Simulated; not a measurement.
A nudged elastic band was laid between two geometries of H$_{6}$OSi$_{2}$ (9 atoms, charge 0, multiplicity 1).

Method: RKS BHLYP-D4/def2-SVP.

```json
{
 "movable images": "5",
 "climbing image": "yes",
 "spring": "5.0 eV/Å²",
 "optimiser": "quadratic models (default)",
 "start path": "through a guess of the saddle point",
 "force threshold": "0.05 eV/Å",
 "iteration limit": "60",
 "end points": "relaxed"
}
```

First end point:

```xyz
9
Properties=species:S:1:pos:R:3
Si 0.219 -0.059 0.177
H 0.384 0.098 1.639
H 1.486 0.297 -0.498
O -0.979 0.931 -0.350
Si -2.399 1.419 -1.009
H -3.538 0.823 -0.274
H -2.486 2.893 -0.928
H -2.475 1.004 -2.428
H -0.109 -1.472 -0.124
```

Last end point:

```xyz
9
Properties=species:S:1:pos:R:3
Si 0.312 -0.457 -1.052
H 0.561 0.346 1.577
H 1.146 0.689 1.243
O -0.811 0.710 -1.395
Si -2.313 1.338 -1.094
H -2.913 0.668 0.083
H -2.183 2.786 -0.829
H -3.176 1.129 -2.277
H -0.522 -1.276 -0.052
```

Q: What changes between the two ends?

A: Bonds broken: Si1–H2, Si1–H3. Bonds formed: H2–H3. H6OSi2 becomes H2 + H4OSi2.

Q: Give the energies along the band, and the barrier.

A: The forces met the threshold. The highest image is number 3 of 0 to 6, 3.19 eV above the first end and 0.91 eV above the last; the last end lies 2.28 eV above the first. A structure lower than the first end lies on the path between it and the top, so the climb from that side starts below the end, which may itself be a saddle point or a shallow side well. Neighbouring images differ by up to 3.2 eV, so the band resolves the path poorly. A vibrational analysis at the climbing image gives one clearly imaginary mode, 1392i cm⁻¹, and a faint second one (23i cm⁻¹) that may be numerical noise or a soft torsion: probably a first-order saddle point. The orbitals stay closed-shell, which can raise the energy where a bond breaks towards radicals; this wasn't checked here.

| image | path coordinate (Å) | energy (eV) | Si1–H2 (Å) | Si1–H3 (Å) | H2–H3 (Å) |
| --- | --- | --- | --- | --- | --- |
| 0 | 0.00 | 0.00 | 1.48 | 1.48 | 2.41 |
| 1 | 1.24 | 0.00 | 1.48 | 1.48 | 2.41 |
| 2 | 2.47 | 0.01 | 1.48 | 1.48 | 2.39 |
| 3 | 3.70 | 3.19 | 1.70 | 1.51 | 1.18 |
| 4 | 4.18 | 2.42 | 2.05 | 1.90 | 0.79 |
| 5 | 4.67 | 2.30 | 2.43 | 2.36 | 0.76 |
| 6 | 5.15 | 2.28 | 2.76 | 2.70 | 0.76 |

Q: What is the geometry of the highest image?

A: 
```xyz
9
Properties=species:S:1:pos:R:3
Si 0.435 -0.069 -0.457
H 0.092 0.004 1.210
H 1.080 0.485 0.792
O -0.764 0.876 -1.082
Si -2.326 1.401 -1.027
H -3.049 0.722 0.075
H -2.346 2.862 -0.796
H -2.989 1.101 -2.314
H -0.030 -1.449 -0.197
```

Time of the run: 4 min on 1 thread of Arm Neoverse V1 (shared host), peak memory 0.15 GiB.
